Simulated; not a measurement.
## Relaxing curium (dhcp)

Method: DFT, revPBE, plane waves (420 eV) with PAW, scalar-relativistic. The PAW files were generated under PBE, with cores re-solved for the functional.

k-point mesh 10×10×3, Fermi-Dirac smearing 0.05 eV, starting moments 7.00 ×2, -7.00 ×2 μB. The volume is held at 103.0 % of the element's usual volume; shape and atoms relax.

Starting structure:

```yaml
crystal:
  lattice:
    - [3.5222800764, 0.0, 0.0]
    - [-1.7611400383, 3.0503840254, 0.0]
    - [0.0, 0.0, 11.5037667297]
  atoms:
    - { symbol: Cm, position: [0.0, 0.0, 0.0], spin: 7.0 }
    - { symbol: Cm, position: [0.0, 0.0, 0.5], spin: 7.0 }
    - { symbol: Cm, position: [0.3333333333, 0.6666666667, 0.25], spin: -7.0 }
    - { symbol: Cm, position: [0.6666666667, 0.3333333333, 0.75], spin: -7.0 }
hamiltonian:
  xc: revpbe
  pseudopotentials:
    kind: paw
    paw:
      Cm: "pseudopotentials/Cm.paw"
basis:
  ecutwfc: 420
  fft_grid_basis: typed
kpoints:
  mp_grid: { grid: [10, 10, 3], shift: [0, 0, 0] }
magnetization:
  spin_polarized: true
scf:
  occupations: { method: fermi_dirac, width: 0.05 }
relax:
  max_steps: 60
  f_tol: 0.01
  cell: { fix: [volume] }
```

Task: What cell and pressure does it end with?

Result: P6_3/mmc (spin ignored) with a = 3.556 Å, c = 11.284 Å (c/a = 3.173), at 1.0 GPa.

Task: How much energy does the relaxation gain?

Result: 4.2 meV per atom.

Path of the relaxation (the plane waves are chosen anew near the end, which can shift the energy a little):

```tsv
step	E − E(final) (meV/atom)	V (Å³/atom)	P (GPa)	max force (eV/Å)
0	4.20	30.900	1.04	0.000
1	0.00	30.900	0.95	0.000
2	0.00	30.900	0.95	0.000
```

Task: Which magnetic state does it end in?

Result: ferrimagnetic, largest moment 6.99 μB in the atomic sphere; moments 6.99 ×2, -6.95 ×2 μB.

Open f shells have many self-consistent states, so the state found may not be the lowest.

Run time: the revPBE relaxation behind this (4 atoms in its input) took 7.1 s of wall time on 4 threads (processor not recorded). The program was a development build.
